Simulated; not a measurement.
Input file:

```yaml
crystal:
  periodic: [false, false, false]
  atoms:
    - {symbol: Na, position_ang: [0.000000, 0.000000, 0.000000]}
    - {symbol: Na, position_ang: [0.000000, 0.000000, 3.152524]}
basis:
  gaussian: {orbitals: def2-mTZVP, fitting: {mean_field: def2-universal-jkfit}}
correlation: {active_space: {window: {electrons: 2, orbitals: 2}}}
scf: {lower_state_search: light}
magnetization: {spin_polarized: true, initial_magnetization: 0}
```

```sh
$ dft run in.yaml --threads 1 --pin off --events-out ev --progress --plain --max-ram 2393MiB
```

(1) One thing in this input was set wrong on purpose, beside settings that are merely unusual. What is the gravest fault, and what does the program do?

Answers

(1) Active space on unrestricted orbitals. How the run ends: refused.
```
Error: invalid value for `correlation.active_space`: it starts from restricted Hartree–Fock orbitals; set hamiltonian.xc: hf without magnetization.spin_polarized
```

The run behind this (2 atoms in its input) lasted 0.03 s of wall time on one thread of Arm Neoverse V1. The host was shared, and the program was a development build.
